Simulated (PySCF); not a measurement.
Gas-phase reaction: 4 C3H4 (cyclic) ⇌ 2 C5H6 (cyclopentadiene) + C2H4

Method: PySCF energies plus ideal-gas RRHO corrections (1 bar). 'Table' is the NASA 1993 thermochemical table (part measured, part estimated). † marks an energy on the PBE0/def2-TZVP geometry and frequencies; other levels use their own. MP2 freezes the core. All species are closed-shell singlets. MP2 isn't extrapolated to the basis-set limit. The table's entry may be an old estimate for C3H4 (cyclic), C5H6 (cyclopentadiene) (not checked at source).

| level | ΔH°(298 K), kJ |
|---|---|
| table | -787.3 |
| BLYP/def2-TZVP† | -766.9 |
| HF/def2-TZVP† | ? |
| M06-2X/def2-TZVP† | ? |
| MP2/def2-SVP† | -791.3 |
| MP2/def2-TZVPP† | ? |
| PBE/def2-SVP | ? |
| PBE/def2-TZVP† | -774.6 |
| PBE0/def2-SVP† | -794.0 |
| r2SCAN/def2-TZVP† | -807.2 |
| ωB97M-V/def2-TZVP† | -795.6 |

Question: Fill in the missing entries.

Answer: 
- HF/def2-TZVP†, ΔH°(298 K), kJ: -810.5
- M06-2X/def2-TZVP†, ΔH°(298 K), kJ: -739.9
- MP2/def2-TZVPP†, ΔH°(298 K), kJ: -813.1
- PBE/def2-SVP, ΔH°(298 K), kJ: -773.2
